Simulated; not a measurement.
Reaction: SO2 (sulfur dioxide, SMILES O=S=O) → SO2+ (parent SMILES O=S=O, doublet) + e-
Each species at its own B3LYP-D3(BJ)/def2-TZVP minimum.

Total energies in hartree. UHF or UKS for unpaired electrons; spin-orbit terms are left out. Correlated methods leave the cores frozen. No relativity. The restricted determinant of O2S (O=S=O, singlet) is unstable towards broken spin symmetry in at least one set run. The UHF reference of O2S+ (parent SMILES O=S=O, doublet) is spin-contaminated (<S^2> up to 0.05 over the pure value in the sets run). The determinant of O2S+ (parent SMILES O=S=O, doublet) is a saddle point of the SCF energy; a lower one exists, which strains HF and MP2.

| species | HF/cc-pV(T+d)Z | CCSD(T)/cc-pV(T+d)Z | HF/cc-pV(Q+d)Z | CCSD(T)/cc-pV(Q+d)Z | CCSDT(Q)/cc-pV(T+d)Z |
|---|---|---|---|---|---|
| 1: SO2 (SMILES S(=O)=O) | -547.30154 | -547.98671 | -547.31959 | -548.05551 | -547.98962 |
| 2: SO2+ (parent SMILES S(=O)=O, doublet) | -546.86641 | -547.54245 | -546.88297 | -547.60424 | -547.54725 |

Q: Work out the adiabatic ionisation energy (0 K, harmonic B3LYP-D3(BJ) zero-point energies) in eV: take Hartree-Fock from cc-pV(Q+d)Z, extrapolate the CCSD(T) correlation energy as X^-3 (X = 3, 4), and add CCSDT(Q) - CCSD(T) in cc-pV(T+d)Z. The further terms named in the bracket sum to -0.00062 hartree. 1 hartree = 27.211 eV.

A: 
Species 1: correlation (64·(-0.73592) - 27·(-0.68517))/37 = -0.77295; step -0.00291; E1 = -547.31959 + (-0.77295) + (-0.00291) = -548.09545
Species 2: correlation (64·(-0.72127) - 27·(-0.67604))/37 = -0.75428; step -0.00480; E2 = -546.88297 + (-0.75428) + (-0.00480) = -547.64205
-1·E1 +1·E2 -0.00062 = 0.45278 hartree = 12.32 eV. Measured: 12.35 eV (CCCBDB table in ASE). The composite differs from it by -0.03 eV; core, relativistic and spin-orbit terms are not in it.
